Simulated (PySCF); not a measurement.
PySCF input (CCSD(T)/cc-pVDZ):

```python
from pyscf import gto, scf, mp, cc as ccmod

mol = gto.M(
    atom='''
    P     0.00293147    0.00160888    0.12817703
    H    -0.00384980    1.18388197   -0.65609339
    H     1.01199153   -0.61366513   -0.65676338
    H    -1.05211382   -0.59435001   -0.60979871
    ''',
    basis='cc-pvdz',
    charge=0,
    spin=0,
    verbose=4,
)

mf = scf.RHF(mol)
mf.conv_tol = 1e-10
mf.max_cycle = 100
mf.kernel()
mp2 = mp.MP2(mf, frozen=5).run()
cc = ccmod.CCSD(mf, frozen=5)
cc.max_cycle = 100
cc.kernel()
et = cc.ccsd_t()
print(f'E(CCSD(T)) = {cc.e_tot + et:.9f}')
```

Output:

```
PySCF version 2.14.0

[INPUT] verbose = 4
[INPUT] num. atoms = 4
[INPUT] num. electrons = 18
[INPUT] charge = 0
[INPUT] spin (= nelec alpha-beta = 2S) = 0
[INPUT] symmetry False subgroup None
[INPUT] Mole.unit = angstrom
[INPUT] Symbol           X                Y                Z      unit          X                Y                Z       unit  Magmom
[INPUT]  1 P      0.002931470000   0.001608880000   0.128177030000 AA    0.005539675442   0.003040342567   0.242219482160 Bohr   0.0
[INPUT]  2 H     -0.003849800000   1.183881970000  -0.656093390000 AA   -0.007275067634   2.237212687111  -1.239836819237 Bohr   0.0
[INPUT]  3 H      1.011991530000  -0.613665130000  -0.656763380000 AA    1.912386832080  -1.159659027896  -1.241102916844 Bohr   0.0
[INPUT]  4 H     -1.052113820000  -0.594350010000  -0.609798710000 AA   -1.988206971670  -1.123158741033  -1.152352553013 Bohr   0.0

nuclear repulsion = 17.5531721951201
number of shells = 14
number of NR pGTOs = 62
number of NR cGTOs = 33
basis = cc-pvdz
ecp = {}

******** <class 'pyscf.scf.hf.RHF'> ********
method = RHF
initial guess = minao
damping factor = 0
level_shift factor = 0
DIIS = <class 'pyscf.scf.diis.CDIIS'>
diis_start_cycle = 1
diis_space = 8
diis_damp = 0
SCF conv_tol = 1e-10
SCF conv_tol_grad = None
SCF max_cycles = 100
direct_scf = True
direct_scf_tol = 1e-13
Set gradient conv threshold to 1e-05
Initial guess from minao.
init E= -342.199750900058
  HOMO = -0.299469898778029  LUMO = 0.110027496589671  gap/eV = 11.14299
cycle= 1 E= -342.456885748545  delta_E= -0.257  |g|= 0.15  |ddm|= 1.35
  HOMO = -0.385905782577391  LUMO = 0.162804250595386  gap/eV = 14.93116
cycle= 2 E= -342.469129420639  delta_E= -0.0122  |g|= 0.0424  |ddm|= 0.162
  HOMO = -0.386323667948534  LUMO = 0.171310945391347  gap/eV = 15.17401
cycle= 3 E= -342.470279803553  delta_E= -0.00115  |g|= 0.0114  |ddm|= 0.054
  HOMO = -0.385895164315025  LUMO = 0.172557323745532  gap/eV = 15.19627
cycle= 4 E= -342.470390959762  delta_E= -0.000111  |g|= 0.00181  |ddm|= 0.0228
  HOMO = -0.386436076915841  LUMO = 0.172324054697695  gap/eV = 15.20464
cycle= 5 E= -342.470393763418  delta_E= -2.8e-06  |g|= 0.000269  |ddm|= 0.00518
  HOMO = -0.38635582664371  LUMO = 0.1723953211843  gap/eV = 15.20439
cycle= 6 E= -342.470393816733  delta_E= -5.33e-08  |g|= 6.55e-05  |ddm|= 0.000661
  HOMO = -0.386384136903273  LUMO = 0.17238416984164  gap/eV = 15.20486
cycle= 7 E= -342.470393820293  delta_E= -3.56e-09  |g|= 1.13e-05  |ddm|= 0.00022
  HOMO = -0.386382990260322  LUMO = 0.172384793543547  gap/eV = 15.20485
cycle= 8 E= -342.470393820422  delta_E= -1.29e-10  |g|= 1.57e-06  |ddm|= 5.36e-05
  HOMO = -0.386383047323255  LUMO = 0.17238497421463  gap/eV = 15.20485
cycle= 9 E= -342.470393820425  delta_E= -3.58e-12  |g|= 1.56e-07  |ddm|= 8.43e-06
  HOMO = -0.386383002875142  LUMO = 0.172384962124275  gap/eV = 15.20485
Extra cycle  E= -342.470393820427  delta_E= -1.31e-12  |g|= 5e-08  |ddm|= 3.47e-07
converged SCF energy = -342.470393820427

******** <class 'pyscf.mp.mp2.RMP2'> ********
nocc = 4, nmo = 28
frozen orbitals 5
E(RMP2) = -342.605142138467  E_corr = -0.134748318040047
E(SCS-RMP2) = -342.612717026998  E_corr = -0.14232320657134
E_corr(same-spin) = -0.0223555097039033
E_corr(oppo-spin) = -0.112392808336144

******** <class 'pyscf.cc.ccsd.CCSD'> ********
CC2 = 0
CCSD nocc = 4, nmo = 28
frozen orbitals 5
max_cycle = 100
direct = 0
conv_tol = 1e-07
conv_tol_normt = 1e-05
diis_space = 6
diis_start_cycle = 0
diis_start_energy_diff = 1e+09
Init t2, MP2 energy = -342.605142138561  E_corr(MP2) -0.134748318134056
Init E_corr(CCSD) = -0.134748318134057
cycle = 1  E_corr(CCSD) = -0.155984540802805  dE = -0.0212362227  norm(t1,t2) = 0.0407827
cycle = 2  E_corr(CCSD) = -0.161117122995777  dE = -0.00513258219  norm(t1,t2) = 0.0142725
cycle = 3  E_corr(CCSD) = -0.163593074476524  dE = -0.00247595148  norm(t1,t2) = 0.00606216
cycle = 4  E_corr(CCSD) = -0.16354665612104  dE = 4.64183555e-05  norm(t1,t2) = 0.00106352
cycle = 5  E_corr(CCSD) = -0.163523415685853  dE = 2.32404352e-05  norm(t1,t2) = 0.000292427
cycle = 6  E_corr(CCSD) = -0.163531759795454  dE = -8.3441096e-06  norm(t1,t2) = 9.20896e-05
cycle = 7  E_corr(CCSD) = -0.163530821841707  dE = 9.37953747e-07  norm(t1,t2) = 2.31412e-05
cycle = 8  E_corr(CCSD) = -0.163530932001933  dE = -1.10160225e-07  norm(t1,t2) = 4.38558e-06
cycle = 9  E_corr(CCSD) = -0.163530954249109  dE = -2.22471764e-08  norm(t1,t2) = 1.16105e-06
CCSD converged
E(CCSD) = -342.6339247746757  E_corr = -0.1635309542491091
CCSD(T) correction = -0.00362039868501763
E(CCSD(T)) = -342.637545173
```
